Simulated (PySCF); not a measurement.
**C5H7F: spin-spin couplings at several levels of theory**

How much do the spin-spin couplings of C5H7F (`F[C@H]1C=CCC1`) depend on the level of theory, and what does each level cost?

Programs: PySCF 2.14.0, with density-fitted response routines of our own. Each step states its level of theory. These are calculated values for one molecule in the gas phase, unless marked as measured. Atoms are numbered from 0 throughout.

### Step 1. The molecule as given

13 atoms, charge 0, multiplicity 1; geometry from: GFN2-xTB. The atoms were then displaced at random by about 0.01 Å, so the start is not that level's minimum.

Bonds of the start (Å): F0–C1 1.41, C1–C2 1.50, C2–C3 1.28, C3–C4 1.53, C4–C5 1.53, C5–C1 1.54, C1–H6 1.10, C2–H7 1.11, C3–H8 1.07, C4–H9 1.08, C4–H10 1.11, C5–H11 1.09, C5–H12 1.10.

### Step 2. Optimising the geometry at PBE0-D3(BJ)/def2-SVP

Job settings and geometry (Å):

```
{"job": {"xc": "PBE0", "basis": "def2-SVP", "d3": "d3bj", "grid": 1, "shake": 0.01, "kind": "geom"}, "charge": 0, "multiplicity": 1}
F      1.416570    -1.839640    -0.570490
C      0.758870    -0.916610     0.264100
C      1.242330     0.483970     0.037450
C      0.299840     1.334180    -0.155450
C     -1.076770     0.659890    -0.107040
C     -0.741970    -0.828970    -0.046660
H      0.991740    -1.272750     1.281910
H      2.329820     0.712780     0.052140
H      0.358610     2.396630    -0.297570
H     -1.692640     0.924300    -0.948500
H     -1.621740     0.981440     0.808380
H     -1.328340    -1.367030     0.699090
H     -0.930490    -1.285070    -1.027680
```

Run with:

```sh
> OMP_NUM_THREADS=1 python probes_run.py task.json out
```

The driver reads the jobs from task.json and runs them one after another.

Log:

```text
step   0  E = -294.02028098  max force = 0.072937
step   1  E = -294.02471248  max force = 0.019616
step   2  E = -294.02615342  max force = 0.008399
step   3  E = -294.02642007  max force = 0.008162
step   4  E = -294.02669977  max force = 0.000551
step   5  E = -294.02670678  max force = 0.000234
optimisation converged
```

Run time: 33 s. Hardware: 1 thread of Arm Neoverse V2, shared host; peak memory 0.51 GiB.

The steps of the relaxation:

```csv
step,energy from step 0 (eV),largest force component (eV/Å)
0,0.0000,3.7506
1,-0.1206,1.0087
2,-0.1598,0.4319
3,-0.1671,0.4197
4,-0.1747,0.0283
5,-0.1749,0.0120
```

Close pairs (by a distance rule), those that changed most:

```csv
bond,before (Å),after (Å),change (Å)
C2–C3,1.284,1.336,+0.052
C3–C4,1.534,1.503,-0.031
C4–H9,1.076,1.102,+0.027
F0–C1,1.408,1.381,-0.027
C3–H8,1.074,1.093,+0.020
C2–H7,1.111,1.092,-0.019
C4–C5,1.527,1.537,+0.010
C5–H11,1.091,1.099,+0.008
```

The next job starts from the end point, and lists it.

```csv
at the end point,value
point group (found at 0.08 Å tolerance),C1
"rotational constants (GHz, main isotopes)","6.981, 3.258, 2.417"
dipole moment (D),2.01
```

### Step 3. J couplings: HF/pcJ-1

Job settings and geometry (Å):

```
{"job": {"kind": "j", "xc": "HF", "basis": "pcJ-1"}, "charge": 0, "multiplicity": 1}
F      0.924373    -2.183676    -0.315221
C      0.681361    -0.969529     0.296185
C      1.251332     0.183299    -0.475675
C      0.366420     1.177495    -0.587267
C     -0.943661     0.844805     0.069014
C     -0.817495    -0.661014     0.349526
H      1.137885    -1.034809     1.302605
H      2.281685     0.190648    -0.837801
H      0.564220     2.140956    -1.064435
H     -1.812484     1.097180    -0.560757
H     -1.064816     1.425492     1.001460
H     -1.294740    -0.979701     1.286535
H     -1.273566    -1.236499    -0.471118
```

Method: HF/pcJ-1 indirect spin-spin coupling, non-relativistic, gas phase.

Log:

```text
final grid: 105248 points
cycle   1  E = -292.7263344724  dE =  1.325e+00  |g| = 6.029e-01  |ddm| = 2.809e+00
cycle   2  E = -292.8057090679  dE = -7.937e-02  |g| = 3.343e-01  |ddm| = 6.049e-01
cycle   3  E = -292.8236531931  dE = -1.794e-02  |g| = 7.296e-02  |ddm| = 2.308e-01
cycle   4  E = -292.8252374779  dE = -1.584e-03  |g| = 1.279e-02  |ddm| = 9.159e-02
cycle   5  E = -292.8252925229  dE = -5.504e-05  |g| = 3.630e-03  |ddm| = 1.931e-02
cycle   6  E = -292.8252974172  dE = -4.894e-06  |g| = 1.080e-03  |ddm| = 5.621e-03
cycle   7  E = -292.8252980297  dE = -6.125e-07  |g| = 3.895e-04  |ddm| = 2.213e-03
cycle   8  E = -292.8252980932  dE = -6.351e-08  |g| = 1.306e-04  |ddm| = 7.112e-04
cycle   9  E = -292.8252981041  dE = -1.083e-08  |g| = 4.261e-05  |ddm| = 2.499e-04
cycle  10  E = -292.8252981052  dE = -1.183e-09  |g| = 1.357e-05  |ddm| = 9.437e-05
cycle  11  E = -292.8252981054  dE = -1.371e-10  |g| = 5.781e-06  |ddm| = 2.932e-05
converged SCF energy = -292.8252981054

Indirect spin-spin couplings (Hz)
  i      j    bonds     total        FC       PSO       DSO        SD
  0 F    1 C    1    -57.947  -107.560    26.513     0.847    22.253
  0 F    2 C    2   -165.610  -164.373    -1.721    -0.012     0.496
  0 F    3 C    3    207.849   209.967     0.122    -0.309    -1.931
  0 F    4 C    3    -56.795   -56.228    -0.840    -0.291     0.564
  0 F    5 C    2     29.011    28.417    -1.211    -0.029     1.834
  0 F    6 H    2     -5.163    -7.266     8.166    -0.958    -5.105
  0 F    7 H    3    126.519   118.344     1.266    -0.386     7.295
  0 F    8 H    4   -115.749  -121.214     1.541    -1.448     5.372
  0 F    9 H    4     69.965    70.531     1.141    -1.157    -0.550
  0 F   10 H    4    121.862   123.351     1.038    -1.461    -1.066
  0 F   11 H    3     -0.910    -1.929     1.665    -0.973     0.327
  0 F   12 H    3     27.384    26.952     0.068     0.606    -0.242
  1 C    2 C    1    171.279   172.398    -1.406     0.287         -
  1 C    3 C    2    -89.926   -89.720    -0.236     0.031         -
  1 C    4 C    2     32.567    32.714    -0.197     0.050         -
  1 C    5 C    1     68.749    69.301    -0.833     0.281         -
  1 C    6 H    1    228.010   227.278    -0.494     1.226         -
  1 C    7 H    2    -56.910   -56.792     0.056    -0.174         -
  1 C    8 H    3     70.362    70.408     0.397    -0.442         -
  1 C    9 H    3    -26.949   -26.914     0.307    -0.343         -
  1 C   10 H    3    -54.665   -54.654     0.090    -0.100         -
  1 C   11 H    2    -10.079    -9.912    -0.154    -0.013         -
  1 C   12 H    2    -17.366   -17.378    -0.085     0.096         -
  2 C    3 C    1    387.520   397.578   -10.261     0.204         -
  2 C    4 C    2    -96.217   -95.959    -0.254    -0.004         -
  2 C    5 C    2     -1.872    -1.728    -0.175     0.030         -
  2 C    6 H    2   -126.303  -126.219    -0.043    -0.041         -
  2 C    7 H    1    377.879   377.237    -0.218     0.859         -
  2 C    8 H    2   -179.067  -177.375    -1.227    -0.466         -
  2 C    9 H    3    112.353   112.510     0.276    -0.434         -
  2 C   10 H    3    173.469   173.684     0.091    -0.305         -
  2 C   11 H    3      6.743     6.896     0.284    -0.438         -
  2 C   12 H    3     -3.265    -3.144     0.028    -0.150         -
  3 C    4 C    1    159.777   160.798    -1.237     0.216         -
  3 C    5 C    2     -0.297    -0.184    -0.141     0.028         -
  3 C    6 H    3    121.724   121.949     0.063    -0.289         -
  3 C    7 H    2   -179.307  -177.643    -1.175    -0.489         -
  3 C    8 H    1    372.588   372.100    -0.280     0.767         -
  3 C    9 H    2   -118.224  -118.109     0.034    -0.149         -
  3 C   10 H    2   -181.905  -181.924     0.128    -0.108         -
  3 C   11 H    3      9.005     9.159     0.282    -0.436         -
  3 C   12 H    3      4.986     5.093     0.052    -0.159         -
  4 C    5 C    1     60.516    60.416    -0.122     0.222         -
  4 C    6 H    3    -37.797   -37.756     0.146    -0.186         -
  4 C    7 H    3     70.000    70.044     0.472    -0.517         -
  4 C    8 H    2    -53.952   -53.833     0.201    -0.320         -
  4 C    9 H    1    201.799   200.261     0.729     0.810         -
  4 C   10 H    1    216.744   215.102     0.811     0.831         -
  4 C   11 H    2     -9.326    -9.331     0.165    -0.161         -
  4 C   12 H    2    -15.614   -15.623     0.088    -0.079         -
  5 C    6 H    2     -7.280    -7.156    -0.043    -0.081         -
  5 C    7 H    3      8.165     8.197     0.452    -0.484         -
  5 C    8 H    3      5.427     5.438     0.460    -0.471         -
  5 C    9 H    2    -10.708   -10.727     0.161    -0.142         -
  5 C   10 H    2     -8.783    -8.769     0.101    -0.115         -
  5 C   11 H    1    168.200   166.662     0.665     0.873         -
  5 C   12 H    1    162.671   161.129     0.590     0.952         -
  6 H    7 H    3     72.154    72.215     0.847    -0.908         -
  6 H    8 H    4    -72.278   -72.125     1.556    -1.709         -
  6 H    9 H    4     43.366    43.458     1.815    -1.908         -
  6 H   10 H    4     67.430    67.516     0.114    -0.200         -
  6 H   11 H    3      9.452     9.489    -0.356     0.318         -
  6 H   12 H    3      8.671     8.803     2.321    -2.453         -
  7 H    8 H    3    113.839   114.207     0.544    -0.911         -
  7 H    9 H    4    -66.083   -65.946     1.754    -1.891         -
  7 H   10 H    4   -104.375  -104.216     1.601    -1.760         -
  7 H   11 H    4      0.679     0.804     1.897    -2.021         -
  7 H   12 H    4      1.757     1.889     1.500    -1.632         -
  8 H    9 H    3     66.301    66.381     0.643    -0.723         -
  8 H   10 H    3    101.975   102.072     0.998    -1.094         -
  8 H   11 H    4     -1.002    -0.898     1.852    -1.956         -
  8 H   12 H    4     -2.820    -2.706     1.434    -1.549         -
  9 H   10 H    2    -91.937   -92.028     2.170    -2.080         -
  9 H   11 H    3      2.900     3.034     1.309    -1.443         -
  9 H   12 H    3     14.806    14.862    -0.381     0.324         -
 10 H   11 H    3     11.540    11.605    -0.207     0.143         -
 10 H   12 H    3     15.264    15.360     2.319    -2.415         -
 11 H   12 H    2    -30.036   -30.150     2.084    -1.970         -
```

Wall time 33 s (1 thread of Arm Neoverse V2, shared host); peak memory 0.86 GiB.

It converged, yet the result is unsound: the reference is near a triplet instability, so Fermi-contact and spin-dipole terms are unreliable.

### Step 4. J couplings: LDA/pcJ-1

The job, as its differences from that of step 3:

```diff
@@ -1,2 +1,2 @@
-{"job": {"kind": "j", "xc": "HF", "basis": "pcJ-1"}, "charge": 0, "multiplicity": 1}
+{"job": {"kind": "j", "xc": "LDA", "basis": "pcJ-1"}, "charge": 0, "multiplicity": 1}
 F      0.924373    -2.183676    -0.315221
```

Method: LDA/pcJ-1 indirect spin-spin coupling, non-relativistic, gas phase.

Log:

```text
coarse grid: 10856 points
cycle   1  E = -291.9907196738  dE =  5.009e-01  |g| = 6.313e-01  |ddm| = 2.948e+00
cycle   2  E = -291.8729229186  dE =  1.178e-01  |g| = 9.933e-01  |ddm| = 1.371e+00
cycle   3  E = -292.0758054556  dE = -2.029e-01  |g| = 7.902e-02  |ddm| = 8.772e-01
cycle   4  E = -292.0760025326  dE = -1.971e-04  |g| = 6.665e-02  |ddm| = 9.655e-02
cycle   5  E = -292.0768256311  dE = -8.231e-04  |g| = 1.609e-02  |ddm| = 6.017e-02
cycle   6  E = -292.0768661594  dE = -4.053e-05  |g| = 8.736e-03  |ddm| = 1.758e-02
cycle   7  E = -292.0768856522  dE = -1.949e-05  |g| = 1.090e-03  |ddm| = 7.519e-03
cycle   8  E = -292.0768858736  dE = -2.214e-07  |g| = 3.927e-04  |ddm| = 1.199e-03
final grid: 105248 points
cycle   9  E = -292.1329304104  dE = -1.692e-04  |g| = 6.134e-03  |ddm| = 2.276e-02
cycle  10  E = -292.1329208298  dE =  9.581e-06  |g| = 8.612e-03  |ddm| = 1.052e-02
cycle  11  E = -292.1329344321  dE = -1.360e-05  |g| = 2.046e-03  |ddm| = 7.994e-03
cycle  12  E = -292.1329349026  dE = -4.705e-07  |g| = 7.853e-04  |ddm| = 1.773e-03
cycle  13  E = -292.1329350299  dE = -1.274e-07  |g| = 9.391e-05  |ddm| = 6.639e-04
cycle  14  E = -292.1329350317  dE = -1.719e-09  |g| = 4.861e-05  |ddm| = 1.133e-04
cycle  15  E = -292.1329350323  dE = -6.069e-10  |g| = 4.449e-06  |ddm| = 3.949e-05
converged SCF energy = -292.1329350323

Indirect spin-spin couplings (Hz)
  i      j    bonds     total        FC       PSO       DSO        SD
  0 F    1 C    1   -249.907  -296.956    26.432     0.848    19.770
  0 F    2 C    2     11.844    14.723    -3.881    -0.011     1.013
  0 F    3 C    3      3.244     4.091    -0.053    -0.310    -0.484
  0 F    4 C    3      0.521     2.096    -1.351    -0.292     0.069
  0 F    5 C    2      8.089     8.252    -1.293    -0.028     1.159
  0 F    6 H    2     51.024    46.057     9.287    -0.926    -3.394
  0 F    7 H    3      2.862     1.966     1.159    -0.374     0.111
  0 F    8 H    4     -1.682    -2.156     1.440    -1.446     0.481
  0 F    9 H    4      1.770     2.033     1.021    -1.154    -0.130
  0 F   10 H    4     15.069    15.745     0.881    -1.460    -0.096
  0 F   11 H    3      1.804     1.107     1.771    -0.967    -0.109
  0 F   12 H    3     34.864    34.962     0.040     0.619    -0.757
  1 C    2 C    1     31.169    32.705    -1.829     0.293         -
  1 C    3 C    2     10.208    10.376    -0.199     0.031         -
  1 C    4 C    2      6.142     6.338    -0.246     0.051         -
  1 C    5 C    1     22.606    23.383    -1.063     0.286         -
  1 C    6 H    1    119.234   118.486    -0.531     1.280         -
  1 C    7 H    2      4.620     4.802    -0.014    -0.168         -
  1 C    8 H    3      9.732     9.784     0.389    -0.441         -
  1 C    9 H    3      4.197     4.237     0.301    -0.341         -
  1 C   10 H    3     -0.639    -0.623     0.083    -0.099         -
  1 C   11 H    2      0.458     0.672    -0.209    -0.006         -
  1 C   12 H    2     -5.634    -5.620    -0.116     0.102         -
  2 C    3 C    1     55.420    65.060    -9.852     0.211         -
  2 C    4 C    2      4.448     4.782    -0.331    -0.003         -
  2 C    5 C    2      6.069     6.220    -0.182     0.031         -
  2 C    6 H    2      0.433     0.531    -0.065    -0.033         -
  2 C    7 H    1    137.622   136.619     0.099     0.904         -
  2 C    8 H    2      5.619     7.224    -1.147    -0.458         -
  2 C    9 H    3      3.636     3.818     0.250    -0.432         -
  2 C   10 H    3      1.603     1.829     0.076    -0.303         -
  2 C   11 H    3      6.171     6.324     0.284    -0.436         -
  2 C   12 H    3     -0.334    -0.228     0.042    -0.148         -
  3 C    4 C    1     23.391    24.760    -1.590     0.221         -
  3 C    5 C    2      2.502     2.615    -0.141     0.028         -
  3 C    6 H    3      2.009     2.231     0.064    -0.286         -
  3 C    7 H    2      6.188     7.774    -1.106    -0.481         -
  3 C    8 H    1    134.077   133.173     0.088     0.816         -
  3 C    9 H    2     -2.369    -2.212    -0.015    -0.143         -
  3 C   10 H    2     -3.371    -3.396     0.126    -0.102         -
  3 C   11 H    3      5.401     5.550     0.285    -0.435         -
  3 C   12 H    3      0.094     0.186     0.065    -0.156         -
  4 C    5 C    1     19.974    19.830    -0.081     0.226         -
  4 C    6 H    3     -0.501    -0.447     0.130    -0.184         -
  4 C    7 H    3      9.514     9.583     0.447    -0.516         -
  4 C    8 H    2      7.487     7.656     0.146    -0.315         -
  4 C    9 H    1    105.880   104.123     0.915     0.842         -
  4 C   10 H    1    103.259   101.406     0.988     0.865         -
  4 C   11 H    2      0.846     0.824     0.176    -0.155         -
  4 C   12 H    2     -2.714    -2.741     0.099    -0.071         -
  5 C    6 H    2      3.026     3.187    -0.088    -0.073         -
  5 C    7 H    3      4.941     4.985     0.440    -0.484         -
  5 C    8 H    3      5.075     5.084     0.460    -0.470         -
  5 C    9 H    2     -1.128    -1.169     0.177    -0.136         -
  5 C   10 H    2      0.144     0.146     0.106    -0.108         -
  5 C   11 H    1    107.893   106.132     0.855     0.905         -
  5 C   12 H    1    101.202    99.475     0.740     0.987         -
  6 H    7 H    3      1.155     1.210     0.830    -0.885         -
  6 H    8 H    4     -1.318    -1.178     1.561    -1.700         -
  6 H    9 H    4      2.563     2.647     1.816    -1.900         -
  6 H   10 H    4      2.782     2.865     0.107    -0.189         -
  6 H   11 H    3      7.017     7.059    -0.389     0.347         -
  6 H   12 H    3      6.248     6.377     2.306    -2.435         -
  7 H    8 H    3      4.646     4.994     0.538    -0.885         -
  7 H    9 H    4     -1.394    -1.264     1.754    -1.884         -
  7 H   10 H    4     -1.901    -1.753     1.602    -1.751         -
  8 H    9 H    3      2.301     2.384     0.619    -0.701         -
  8 H   10 H    3      1.025     1.111     0.987    -1.074         -
  8 H   12 H    4     -0.227    -0.121     1.435    -1.541         -
  9 H   10 H    2    -12.874   -13.033     2.179    -2.020         -
  9 H   11 H    3      0.090     0.207     1.307    -1.424         -
  9 H   12 H    3      8.435     8.485    -0.405     0.355         -
 10 H   11 H    3      7.085     7.144    -0.228     0.170         -
 10 H   12 H    3      6.999     7.082     2.315    -2.397         -
 11 H   12 H    2     -9.023    -9.208     2.093    -1.908         -
```

Run time: 19 s. Hardware: 1 thread of Arm Neoverse V2, shared host; peak memory 0.76 GiB.

Couplings of 1 Hz or more, nine at most for each number of bonds (isotopes 13C, 19F, 1H):

```csv
pair,bonds,J (Hz),Fermi contact (Hz),dihedral (°)
F0–C1,1,-249.9,-297.0,–
C2–H7,1,137.6,136.6,–
C3–H8,1,134.1,133.2,–
C1–H6,1,119.2,118.5,–
C5–H11,1,107.9,106.1,–
C4–H9,1,105.9,104.1,–
C4–H10,1,103.3,101.4,–
C5–H12,1,101.2,99.5,–
C2–C3,1,55.4,65.1,–
F0–H6,2,51.0,46.1,–
H9–H10,2,-12.9,-13.0,–
F0–C2,2,11.8,14.7,–
C1–C3,2,10.2,10.4,–
H11–H12,2,-9.0,-9.2,–
F0–C5,2,8.1,8.3,–
C4–H8,2,7.5,7.7,–
C3–H7,2,6.2,7.8,–
C1–C4,2,6.1,6.3,–
F0–H12,3,34.9,35.0,-24
C1–H8,3,9.7,9.8,177
C4–H7,3,9.5,9.6,-178
H9–H12,3,8.4,8.5,27
H10–H11,3,7.1,7.1,26
H6–H11,3,7.0,7.1,-25
H10–H12,3,7.0,7.1,147
H6–H12,3,6.2,6.4,-143
C2–H11,3,6.2,6.3,-145
F0–H10,4,15.1,15.7,–
H6–H10,4,2.8,2.9,–
H6–H9,4,2.6,2.6,–
H7–H10,4,-1.9,-1.8,–
F0–H9,4,1.8,2.0,–
F0–H8,4,-1.7,-2.2,–
H7–H9,4,-1.4,-1.3,–
H6–H8,4,-1.3,-1.2,–
```

The spin-dipole term was solved for some atoms only; pairs without it lack that part.

(Continued in part 2 of 4.)
